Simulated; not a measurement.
Process, species as SMILES: N (NH3) → N (NH3) as doublet, charge +1 + e-

Wanted: adiabatic ionisation energy (0 K, with zero-point energies), in eV. Set-up: no dispersion term unless named; 6-31G* and kin with 6d, 5d where marked; spin-orbit terms left out; open shells spin-unrestricted; non-relativistic. First-principles rows: single points at B3LYP-D3(BJ) geometries, with unscaled harmonic terms from B3LYP/6-31G* at its own minima.

```csv
species,coefficient,"E at B3LYP/6-31G*, Eh","E at PBE/def2-TZVPD, Eh","zero-point energy, kcal/mol"
N (NH3),-1,-56.54778,-56.51037,21.67
"N (NH3) as doublet, charge +1",+1,-56.18435,-56.13592,20.63
```

Measured values: CCCBDB table in ASE, the entry of H3N doubted and unchecked; they hold spin-orbit and core effects.  Value to compare with, the measured value: 10.07 eV. 1 Eh = 27.2114 eV and 1 eV = 23.0605 kcal/mol.

Compute it at each level from the table, and compare with the measured value.


- B3LYP/6-31G*: the sum of coefficient times E is 0.36343 Eh, or 9.889 eV; the thermal terms add -0.045. Result: 9.84 eV. Its error against the listed measured value is -0.23 eV, and would be larger still against a higher one.
- PBE/def2-TZVPD: the sum of coefficient times E is 0.37445 Eh, or 10.189 eV; the thermal terms add -0.045. Result: 10.14 eV. It lies 0.07 eV above the listed measured value. As that entry is doubted, and later measurements lie higher, neither the sign nor the size of so small an error is settled.
